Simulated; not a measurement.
Input (r2SCAN/def2-TZVP):

Input:
```yaml
crystal:
  periodic: [false, false, false]
  atoms:
    - {symbol: C, position_ang: [-0.05249934, 0.66361634, -0.00082491]}
    - {symbol: O, position_ang: [-0.03987542, -0.75703536, 0.00178984]}
    - {symbol: H, position_ang: [-1.09784462, 0.96908472, 0.00748358]}
    - {symbol: H, position_ang: [0.87401456, -1.05773522, -0.00540936]}
    - {symbol: H, position_ang: [0.43649641, 1.08332517, 0.88540014]}
    - {symbol: H, position_ang: [0.42133308, 1.07991017, -0.89684359]}
basis:
  gaussian:
    orbitals: def2-TZVP
hamiltonian:
  xc: {name: r2SCAN}
relax: {f_tol: 0.003, max_steps: 100}
```

Output:

```
Functional definition: r2SCAN
integrals: 0.02 GiB planned
507 factors; their error is unknown
mean field: 0.18 GiB planned
mean field evaluation 1: about -3142.7951 eV, gradient 5.4e1 eV
mean field evaluation 2: about -3136.1752 eV, gradient 8.0e1 eV
mean field evaluation 4: about -3148.4256 eV, gradient 3.7e0 eV
mean field evaluation 8: about -3148.4535 eV, gradient 2.7e-2 eV
mean field evaluation 16: about -3148.4362 eV, gradient 5.3e-6 eV
mean field -3148.43617008 eV, -115.7028951637 hartree, gradient 6.9e-6 eV, S^2 0.000000; 0 other end points of the search recorded, 0 dependent functions left out
the calculation of the forces begins
reference -3148.43617846 eV, -115.7028954717 hartree; 9, 9 occupied and 77, 77 virtual orbitals, 507 factors
relax step   1: F+E_penalty+E_count = -3148.43617008 eV  Δ(F+E_penalty+E_count) = +0.000e0 eV  max|allowed force component| = 1.009e-1 eV/Å  Δτ_max = 0.0000 Å  (28 SCF iters, accepted)
these checks for a lower state are left out or cut short: starts, cluster_reference, orbital_swaps, neighbouring_geometries, increment
integrals: 0.02 GiB planned
507 factors; their error is unknown
mean field: 0.18 GiB planned
mean field -3148.43671399 eV, -115.7029151521 hartree, gradient 1.6e-5 eV, S^2 0.000000; 0 other end points of the search recorded, 0 dependent functions left out
the calculation of the forces begins
reference -3148.43672237 eV, -115.7029154600 hartree; 9, 9 occupied and 77, 77 virtual orbitals, 507 factors
relax step   2: F+E_penalty+E_count = -3148.43671399 eV  Δ(F+E_penalty+E_count) = -5.439e-4 eV  max|allowed force component| = 3.530e-2 eV/Å  Δτ_max = 0.0048 Å  (31 SCF iters, accepted)
these checks for a lower state are left out or cut short: starts, cluster_reference, orbital_swaps, neighbouring_geometries, increment
integrals: 0.02 GiB planned
507 factors; their error is unknown
mean field: 0.18 GiB planned
mean field evaluation 32: about -3148.4368 eV, gradient 1.6e-5 eV
mean field -3148.43682810 eV, -115.7029193457 hartree, gradient 1.6e-5 eV, S^2 0.000000; 0 other end points of the search recorded, 0 dependent functions left out
the calculation of the forces begins
reference -3148.43683648 eV, -115.7029196536 hartree; 9, 9 occupied and 77, 77 virtual orbitals, 507 factors
relax step   3: F+E_penalty+E_count = -3148.43682810 eV  Δ(F+E_penalty+E_count) = -1.141e-4 eV  max|allowed force component| = 7.062e-3 eV/Å  Δτ_max = 0.0038 Å  (31 SCF iters, accepted)
these checks for a lower state are left out or cut short: starts, cluster_reference, orbital_swaps, neighbouring_geometries, increment
integrals: 0.02 GiB planned
507 factors; their error is unknown
mean field: 0.18 GiB planned
mean field -3148.43682922 eV, -115.7029193867 hartree, gradient 1.6e-5 eV, S^2 0.000000; 0 other end points of the search recorded, 0 dependent functions left out
the calculation of the forces begins
reference -3148.43683760 eV, -115.7029196945 hartree; 9, 9 occupied and 77, 77 virtual orbitals, 507 factors
relax step   4: F+E_penalty+E_count = -3148.43682922 eV  Δ(F+E_penalty+E_count) = -1.116e-6 eV  max|allowed force component| = 3.354e-3 eV/Å  Δτ_max = 0.0002 Å  (31 SCF iters, accepted)
these checks for a lower state are left out or cut short: starts, cluster_reference, orbital_swaps, neighbouring_geometries, increment
integrals: 0.02 GiB planned
507 factors; their error is unknown
mean field: 0.18 GiB planned
mean field -3148.43682941 eV, -115.7029193937 hartree, gradient 1.6e-5 eV, S^2 0.000000; 0 other end points of the search recorded, 0 dependent functions left out
the calculation of the forces begins
reference -3148.43683779 eV, -115.7029197015 hartree; 9, 9 occupied and 77, 77 virtual orbitals, 507 factors
relax step   5: F+E_penalty+E_count = -3148.43682941 eV  Δ(F+E_penalty+E_count) = -1.906e-7 eV  max|allowed force component| = 3.102e-4 eV/Å  Δτ_max = 0.0001 Å  (31 SCF iters, accepted)
integrals: 0.02 GiB planned
507 factors; their error is unknown
mean field: 0.18 GiB planned
mean field evaluation 64: about -3148.4542 eV, gradient 1.6e-1 eV
mean field -3148.43682941 eV, -115.7029193937 hartree, gradient 1.6e-5 eV, S^2 0.000000; 1 other end points of the search recorded, 0 dependent functions left out
the calculation of the forces begins
reference -3148.43683779 eV, -115.7029197015 hartree; 9, 9 occupied and 77, 77 virtual orbitals, 507 factors
Total energy: -3148.43683779 eV, -115.7029197015 hartree
Atom 0 at    -0.052037     0.661162    -0.000824 Å, force    -0.000159     0.000289     0.000001 eV/Å
Atom 1 at    -0.043550    -0.758569     0.001824 Å, force    -0.000310    -0.000187     0.000003 eV/Å
Atom 2 at    -1.097700     0.968695     0.007483 Å, force     0.000103    -0.000144    -0.000001 eV/Å
Atom 3 at     0.874105    -1.049037    -0.005427 Å, force     0.000224    -0.000044    -0.000002 eV/Å
Atom 4 at     0.437996     1.081167     0.886705 Å, force     0.000072     0.000043     0.000076 eV/Å
Atom 5 at     0.422810     1.077747    -0.898165 Å, force     0.000071     0.000043    -0.000077 eV/Å
Dipole moment:     0.291716     0.188499    -0.002843 e Å
```
